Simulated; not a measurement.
in.yaml

```yaml
crystal:
  periodic: [false, false, false]
  atoms:
    - {symbol: Ge, position_ang: [0.000000, -0.063215, 0.688572]}
    - {symbol: N, position_ang: [0.000000, 0.445198, -1.171865]}
    - {symbol: O, position_ang: [0.000000, -0.195721, -2.168557]}
    - {symbol: H, position_ang: [0.000000, 1.475875, 1.083109]}
basis:
  gaussian: {orbitals: cc-pVDZ}
total_charge: 1
magnetization: {spin_polarized: true, initial_magnetization: 1}
hamiltonian: {pseudopotentials: {relativity: scalar}}
correlation: {method: bccd_t, electrons: outside_noble_gas}
output: {forces: true}
```

```sh
$ dft run in.yaml --threads 1 --pin off --events-out ev --progress --plain --max-ram 2393MiB
```

Task: Roughly how long does this take on 1 thread of Intel Xeon Platinum 8259CL, shared host, and how much host memory?

Result: 2 min wall and 0.31 GiB.

```
637 factors; integrals over basis functions are off by at most 1.1e-3 eV
mean field evaluation 1: about -60450.0189 eV, gradient 4.3e1 eV
mean field evaluation 2: about -60450.1205 eV, gradient 4.3e1 eV
mean field evaluation 4: about -60462.6015 eV, gradient 1.1e1 eV
mean field evaluation 8: about -60464.2722 eV, gradient 6.4e-1 eV
mean field evaluation 16: about -60464.4498 eV, gradient 4.2e-1 eV
mean field evaluation 32: about -60464.4666 eV, gradient 2.1e-6 eV
mean field evaluation 64: about -60464.4666 eV, gradient 2.4e-2 eV
mean field evaluation 96: about -60464.2694 eV, gradient 2.3e-3 eV
mean field evaluation 128: about -60464.4458 eV, gradient 3.0e-3 eV
mean field evaluation 160: about -60464.4793 eV, gradient 2.3e-5 eV
...
mean field -60464.47930263 eV, -2222.0286300757 hartree, gradient 3.4e-9 eV, S^2 1.147210; 28 other end points of the search recorded, 0 dependent functions left out
determinant -60464.47930263 eV, -2222.0286300757 hartree, with singles and doubles -60475.85211817 eV, -2222.4465733378 hartree
determinant -60464.46664103 eV, -2222.0281647703 hartree, with singles and doubles -60475.95741940 eV, -2222.4504430869 hartree
determinant -60464.45863780 eV, -2222.0278706572 hartree, with singles and doubles -60475.99064681 eV, -2222.4516641717 hartree
determinant -60464.44585297 eV, -2222.0274008234 hartree, with singles and doubles -60475.97487447 eV, -2222.4510845488 hartree
determinant -60464.29072504 eV, -2222.0216999770 hartree, with singles and doubles -60475.97532537 eV, -2222.4511011191 hartree
determinant -60464.26938294 eV, -2222.0209156694 hartree, with singles and doubles -60476.03776849 eV, -2222.4533958614 hartree
determinant -60463.71882839 eV, -2222.0006831628 hartree, with singles and doubles -60475.05083971 eV, -2222.4171268978 hartree
determinant -60463.52032362 eV, -2221.9933882470 hartree, with singles and doubles -60475.46878314 eV, -2222.4324860356 hartree
determinant -60462.91349322 eV, -2221.9710876412 hartree, with singles and doubles -60474.08718854 eV, -2222.3817133702 hartree
determinant -60462.62097975 eV, -2221.9603379695 hartree, with singles and doubles -60473.95586926 eV, -2222.3768874758 hartree
determinant -60462.61131897 eV, -2221.9599829424 hartree, with singles and doubles -60473.97127032 eV, -2222.3774534542 hartree
determinant -60462.39849360 eV, -2221.9521617541 hartree, with singles and doubles -60473.66705904 eV, -2222.3662738959 hartree
determinant -60462.34317231 eV, -2221.9501287344 hartree, with singles and doubles -60473.64194719 eV, -2222.3653510527 hartree
determinant -60462.17553410 eV, -2221.9439681438 hartree, with singles and doubles -60473.67388047 eV, -2222.3665245787 hartree
determinant -60461.89782293 eV, -2221.9337624466 hartree, with singles and doubles -60472.64870631 eV, -2222.3288501234 hartree
determinant -60464.47930263 eV, -2222.0286300757 hartree, with singles and doubles -60475.87277880 eV, -2222.4473326019 hartree
determinant -60464.46664103 eV, -2222.0281647703 hartree, with singles and doubles -60476.00555526 eV, -2222.4522120471 hartree
determinant -60464.45863780 eV, -2222.0278706572 hartree, with singles and doubles -60476.02693631 eV, -2222.4529977862 hartree
determinant -60464.44585297 eV, -2222.0274008234 hartree, with singles and doubles -60476.01101706 eV, -2222.4524127644 hartree
determinant -60464.29072504 eV, -2222.0216999770 hartree, with singles and doubles -60476.00934248 eV, -2222.4523512246 hartree
determinant -60464.26938294 eV, -2222.0209156694 hartree, with singles and doubles -60476.04574612 eV, -2222.4536890338 hartree
16 core orbitals not correlated: weight in the atoms' cores, before any rotation towards them, 0.992 or more for the frozen orbitals, at most 0.009 for the correlated occupied ones
reference -60464.26938294 eV, -2222.0209156694 hartree; 8, 7 occupied and 36, 37 virtual orbitals, 637 factors
second order -11.29022749 eV of doubles, -0.00000000 eV of singles
...
cycle   9  -11.71890418 eV  change    8.8e-5 eV  update   2.5e-4
cycle  10  -11.71877522 eV  change    1.3e-4 eV  update   1.4e-4
cycle  11  -11.71885391 eV  change   -7.9e-5 eV  update   8.5e-5
cycle  12  -11.71881240 eV  change    4.2e-5 eV  update   5.7e-5
cycle  13  -11.71882061 eV  change   -8.2e-6 eV  update   4.0e-5
cycle  14  -11.71884663 eV  change   -2.6e-5 eV  update   2.6e-5
cycle  15  -11.71883951 eV  change    7.1e-6 eV  update   1.5e-5
cycle  16  -11.71884075 eV  change   -1.2e-6 eV  update   8.4e-6
cycle  17  -11.71884402 eV  change   -3.3e-6 eV  update   3.5e-6
cycle  18  -11.71884114 eV  change    2.9e-6 eV  update   1.8e-6
perturbative correction -0.59060517 eV, -0.0217043397 hartree
the calculation of the forces begins
Total energy: -60476.57882926 eV, -2222.4732794778 hartree
Relativity: scalar
Atom 0 at     0.000000    -0.063215     0.688572 Å, force     0.000000     0.702714     1.659991 eV/Å
Atom 1 at     0.000000     0.445198    -1.171865 Å, force     0.000000    -2.653540    -3.292957 eV/Å
Atom 2 at     0.000000    -0.195721    -2.168557 Å, force    -0.000000     2.239473     1.444547 eV/Å
Atom 3 at     0.000000     1.475875     1.083109 Å, force    -0.000000    -0.288647     0.188419 eV/Å
Dipole moment:     0.000000     0.000569     0.118324 e Å
```

Forces (eV/Å):
```
Ge   0.000  0.703  1.660
N    0.000 -2.654 -3.293
O    0.000  2.239  1.445
H    0.000 -0.289  0.188
```
